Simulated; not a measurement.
The input, for the program:

```yaml
crystal:
  periodic: [false, false, false]
  atoms:
    - {symbol: B, position_ang: [0.000000, 0.000000, 0.983619]}
    - {symbol: Be, position_ang: [0.000000, 0.000000, -1.257381]}
    - {symbol: H, position_ang: [0.000000, 1.003181, 1.645475]}
    - {symbol: H, position_ang: [0.000000, -1.003180, 1.645475]}
    - {symbol: H, position_ang: [0.000000, 0.000000, -2.598610]}
basis:
  gaussian: {orbitals: "6-31++G**"}
correlation: {method: fic_mrcisd_q, electrons: all, active_space: {window: {electrons: 2, orbitals: 2}}}
accuracy: high
magnetization: {spin_polarized: true, initial_magnetization: 0}
```

```sh
$ dft run in.yaml --threads 1 --pin off --events-out ev --progress --plain --max-ram 2393MiB
```

Question: What does the program do with this input?

Answer: Refused. The input was made wrong on purpose (active space on unrestricted orbitals), so the run isn't a sound calculation of what was asked.
```
Error: invalid value for `correlation.active_space`: it starts from restricted Hartree–Fock orbitals; set hamiltonian.xc: hf without magnetization.spin_polarized
```

Cost: the run behind this (5 atoms in its input) lasted 0.03 s of wall time on one thread of Arm Neoverse V1. The host was shared with other jobs. The program was a development build.
